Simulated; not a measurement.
A CCSD(T) single point on C3H4F2 (`C/C(F)=C\F`).

```yaml
crystal:
  periodic: [false, false, false]
  atoms:
    - {symbol: C, position_ang: [-0.083575, -0.905579, -0.707134]}
    - {symbol: C, position_ang: [0.463643, 0.193811, 0.110861]}
    - {symbol: F, position_ang: [1.803877, 0.306573, 0.067191]}
    - {symbol: C, position_ang: [-0.190836, 1.061788, 0.864672]}
    - {symbol: F, position_ang: [-1.525927, 1.018167, 0.962794]}
    - {symbol: H, position_ang: [-1.168901, -0.934087, -0.623301]}
    - {symbol: H, position_ang: [0.324345, -1.864719, -0.376833]}
    - {symbol: H, position_ang: [0.189011, -0.770111, -1.757265]}
    - {symbol: H, position_ang: [0.276863, 1.847856, 1.441914]}
basis:
  gaussian: {orbitals: def2-SVP}
correlation: {method: ccsd_t}
```

```sh
$ dft run in.yaml --threads 2 --pin off --events-out ev --progress --plain
```

Log, shortened:

```
Functional definition: HF
903 factors; integrals over basis functions are off by at most 1.5e-3 eV
mean field evaluation 1: about -8556.5005 eV, gradient 2.9e1 eV
mean field evaluation 2: about -8556.6282 eV, gradient 2.9e1 eV
mean field evaluation 4: about -8558.6259 eV, gradient 3.8e0 eV
mean field evaluation 8: about -8558.6617 eV, gradient 1.8e-1 eV
mean field -8558.66184145 eV, -314.5250214039 hartree, gradient 2.5e-6 eV, S^2 0.000000; 0 other end points of the search recorded, 0 dependent functions left out
5 core orbitals not correlated: weight in the atoms' cores, before any rotation towards them, 1.000 or more for the frozen orbitals, at most 0.000 for the correlated occupied ones
reference -8558.66184145 eV, -314.5250214039 hartree; 15, 15 occupied and 70, 70 virtual orbitals, 903 factors
second order -20.86453266 eV of doubles, -0.00000000 eV of singles
cycle   1  -21.25219477 eV  change   -3.9e-1 eV  update   1.0e-1
cycle   2  -21.72371876 eV  change   -4.7e-1 eV  update   3.1e-2
cycle   3  -21.86345729 eV  change   -1.4e-1 eV  update   1.6e-2
cycle   4  -21.86172632 eV  change    1.7e-3 eV  update   3.6e-3
cycle   5  -21.86016556 eV  change    1.6e-3 eV  update   1.4e-3
cycle   6  -21.86071041 eV  change   -5.4e-4 eV  update   3.5e-4
cycle   7  -21.86053587 eV  change    1.7e-4 eV  update   1.2e-4
cycle   8  -21.86047211 eV  change    6.4e-5 eV  update   3.9e-5
cycle   9  -21.86048329 eV  change   -1.1e-5 eV  update   1.7e-5
perturbative correction -0.56809423 eV, -0.0208770780 hartree
Total energy: -8581.09041897 eV, -315.3492564253 hartree
```

It took 4.8 s on 2 threads of a server CPU on a shared host, with 0.37 GiB of host memory at the peak.

MP2 recovers 93.0 % of the CCSD(T) correlation energy and the triples give 2.5 %; T1 = 0.0114.
